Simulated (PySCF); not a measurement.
Cl4Si, triplet, at the geometry of the source list (a higher spin typed on purpose: for a closed-shell molecule this is an excited state); HF/3-21G (PySCF).

Here is a job for PySCF.
```python
from pyscf import gto, scf

mol = gto.M(
    atom='''
Cl   -1.18100000   -1.20450000   -1.10200000
Si    0.00000000    0.00000000    0.00000000
Cl   -0.78700000    1.85430000    0.04460000
Cl    0.12880000   -0.72030000    1.87740000
Cl    1.83920000    0.07050000   -0.82000000
''',
    basis='3-21g',
    spin=2,
    verbose=4,
)

mf = scf.UHF(mol)
mf.kernel()
```

The log (banner, timings and long lists left out):

```
PySCF version 2.14.0

[INPUT] verbose = 4
[INPUT] num. atoms = 5
[INPUT] num. electrons = 82
[INPUT] charge = 0
[INPUT] spin (= nelec alpha-beta = 2S) = 2
[INPUT] symmetry False subgroup None
[INPUT] Mole.unit = angstrom
[INPUT] Symbol           X                Y                Z      unit          X                Y                Z       unit  Magmom
[INPUT]  1 Cl    -1.181000000000  -1.204500000000  -1.102000000000 AA   -2.231766553111  -2.276175117039  -2.082478189271 Bohr   0.0
[INPUT]  2 Si     0.000000000000   0.000000000000   0.000000000000 AA    0.000000000000   0.000000000000   0.000000000000 Bohr   0.0
[INPUT]  3 Cl    -0.787000000000   1.854300000000   0.044600000000 AA   -1.487214460033   3.504119152781   0.084281785156 Bohr   0.0
[INPUT]  4 Cl     0.128800000000  -0.720300000000   1.877400000000 AA    0.243396724844  -1.361169727524   3.547771826258 Bohr   0.0
[INPUT]  5 Cl     1.839200000000   0.070500000000  -0.820000000000 AA    3.475584288300   0.133225691782  -1.549575422143 Bohr   0.0

nuclear repulsion = 528.893277685299
number of shells = 35
number of NR pGTOs = 135
number of NR cGTOs = 65
basis = 3-21g
ecp = {}

******** <class 'pyscf.scf.uhf.UHF'> ********
method = UHF
initial guess = minao
damping factor = 0
level_shift factor = 0
DIIS = <class 'pyscf.scf.diis.CDIIS'>
diis_start_cycle = 1
diis_space = 8
diis_damp = 0
SCF conv_tol = 1e-09
SCF conv_tol_grad = None
SCF max_cycles = 50
direct_scf = True
direct_scf_tol = 1e-13
number electrons alpha = 42  beta = 40
Set gradient conv threshold to 3.16228e-05
init E= -2116.28465660231

cycle= 1 E= -2116.33744478216  delta_E= -0.0528  |g|= 0.266  |ddm|= 6.18

cycle= 2 E= -2116.39546028965  delta_E= -0.058  |g|= 0.094  |ddm|= 2.04

cycle= 3 E= -2116.40407109302  delta_E= -0.00861  |g|= 0.034  |ddm|= 0.242

cycle= 4 E= -2116.40789495148  delta_E= -0.00382  |g|= 0.0244  |ddm|= 0.294

cycle= 5 E= -2116.41200151617  delta_E= -0.00411  |g|= 0.0228  |ddm|= 0.322

cycle= 6 E= -2116.41644252794  delta_E= -0.00444  |g|= 0.0193  |ddm|= 0.375

cycle= 7 E= -2116.4214400799  delta_E= -0.005  |g|= 0.012  |ddm|= 0.58

cycle= 8 E= -2116.42288816703  delta_E= -0.00145  |g|= 0.00823  |ddm|= 0.262
cycle= 9 E= -2116.42356456192  delta_E= -0.000676  |g|= 0.00682  |ddm|= 0.41

cycle= 10 E= -2116.42356111038  delta_E= 3.45e-06  |g|= 0.00462  |ddm|= 0.205

cycle= 11 E= -2116.42369195262  delta_E= -0.000131  |g|= 0.00258  |ddm|= 0.0927

cycle= 12 E= -2116.42371349917  delta_E= -2.15e-05  |g|= 0.00281  |ddm|= 0.00943
cycle= 13 E= -2116.42364833774  delta_E= 6.52e-05  |g|= 0.00189  |ddm|= 0.0623
cycle= 14 E= -2116.4236293221  delta_E= 1.9e-05  |g|= 0.00101  |ddm|= 0.034
cycle= 15 E= -2116.4236352908  delta_E= -5.97e-06  |g|= 0.000709  |ddm|= 0.0122
cycle= 16 E= -2116.4236390698  delta_E= -3.78e-06  |g|= 0.000455  |ddm|= 0.0138
cycle= 17 E= -2116.42364139147  delta_E= -2.32e-06  |g|= 0.000345  |ddm|= 0.0106
cycle= 18 E= -2116.42364247026  delta_E= -1.08e-06  |g|= 0.000304  |ddm|= 0.0039
cycle= 19 E= -2116.42364390355  delta_E= -1.43e-06  |g|= 0.00025  |ddm|= 0.00381
cycle= 20 E= -2116.42364597836  delta_E= -2.07e-06  |g|= 0.000148  |ddm|= 0.0077
cycle= 21 E= -2116.42364657782  delta_E= -5.99e-07  |g|= 8.64e-05  |ddm|= 0.00475
cycle= 22 E= -2116.42364667656  delta_E= -9.87e-08  |g|= 6.71e-05  |ddm|= 0.0016
cycle= 23 E= -2116.4236467347  delta_E= -5.81e-08  |g|= 5.3e-05  |ddm|= 0.00113
cycle= 24 E= -2116.42364678765  delta_E= -5.29e-08  |g|= 3.61e-05  |ddm|= 0.00133
cycle= 25 E= -2116.42364680944  delta_E= -2.18e-08  |g|= 2.49e-05  |ddm|= 0.000681
cycle= 26 E= -2116.42364681841  delta_E= -8.97e-09  |g|= 1.84e-05  |ddm|= 0.000369
cycle= 27 E= -2116.42364682339  delta_E= -4.98e-09  |g|= 9.59e-06  |ddm|= 0.000456
cycle= 28 E= -2116.42364682467  delta_E= -1.28e-09  |g|= 5.69e-06  |ddm|= 0.000237
cycle= 29 E= -2116.42364682488  delta_E= -2.13e-10  |g|= 3.58e-06  |ddm|= 0.000133
Extra cycle  E= -2116.42364682495  delta_E= -6.55e-11  |g|= 3.29e-06  |ddm|= 2.49e-05
converged SCF energy = -2116.42364682495  <S^2> = 2.0206655  2S+1 = 3.0137455
```
